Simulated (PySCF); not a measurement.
Molecule: `Clc1cccs1`, C₄H₃ClS.

Geometry:
| atom | x (Å) | y (Å) | z (Å) |
| --- | --- | --- | --- |
| Cl1 | 2.731 | 0.622 | -1.024 |
| C2 | 1.133 | 0.387 | -0.461 |
| C3 | 0.593 | -0.769 | 0.041 |
| C4 | -0.770 | -0.595 | 0.411 |
| C5 | -1.227 | 0.675 | 0.182 |
| S6 | -0.006 | 1.685 | -0.486 |
| H7 | 1.158 | -1.696 | 0.135 |
| H8 | -1.390 | -1.387 | 0.831 |
| H9 | -2.221 | 1.078 | 0.371 |

Geometry PBE0-D3(BJ)/def2-SVP throughout; GIAO in PySCF 2.14, gas phase, one conformer, non-relativistic; equivalent atoms averaged; basis pcSseg-2.

For orientation, B97-2 gives these absolute shieldings σ: Cl1 741.3, C2 35.9, C5 51.6, C3 51.3, C4 51.5, S6 246.9, H9 24.28, H7 24.33, H8 24.33 ppm.

A run gave: Cl1 811.0, C2 38.2, C5 52.8, C3 56.6, C4 57.8, S6 298.2, H9 24.38, H7 24.52, H8 24.66 ppm (absolute shieldings σ).

Which functional was used in that run?
A. HF
B. wB97X-D
C. BHandHLYP
D. B97-D
E. CAM-B3LYP

Answers

A. S6 tells them apart best: HF gives 298.2, B97-D gives 228.9, BHandHLYP gives 237.3, CAM-B3LYP gives 214.4, wB97X-D gives 232.6 ppm.

Run times: 6 timed runs behind this (inputs of 9 atoms) took 20 to 43 s of wall time each (median 29 s), on one thread of Arm Neoverse V1 or Arm Neoverse V2 (where recorded). Among them: HF/pcSseg-2 NMR shielding, 20 s; B97-D/pcSseg-2 NMR shielding, 43 s. Each time covers all that its run computed. Some hosts were shared, so the times are rough.
